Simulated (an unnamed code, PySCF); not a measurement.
System: NO, charge 0, multiplicity 4. The spin state was set by rule; other spins were not relaxed. 
Coordinates optimised at B3LYP-D3(BJ)/def2-TZVP (unnamed code):
```xyz
2

N      0.0000     0.0000    -0.7573
O      0.0000     0.0000     0.6627
```
Charge 0, spin multiplicity 4.
[N][O] (quartet): The spin state was set by rule; other spins were not relaxed.

Quantity: enthalpy of formation at 298 K (from the atomisation energy, B3LYP-D3(BJ)/def2-TZVP harmonic zero-point and thermal terms from PySCF, and the atoms' enthalpies of formation in the G2/97 table; no spin-orbit terms, and no core term in the frozen-core levels), in kcal/mol. Cores are frozen in the correlated levels unless marked. UHF or UKS for open shells. No spin-orbit coupling. No relativistic terms. The coupled-cluster limit lacks core correlation, which all-electron functionals hold. CBS marks a two-point X^-3 extrapolation of the correlation energy; Hartree-Fock from the larger set (for Q and 5 zeta extrapolated as (X+1)exp(-9√X)).

| level | program | enthalpy of formation at 298 K (kcal/mol) |
|---|---|---|
| HF/def2-SVP | unnamed code | 186.4 |

Problem. What does CCSD(T)/CBS(cc-pVQZ,cc-pV5Z) (unnamed code) give?

Solution. 131.7 kcal/mol
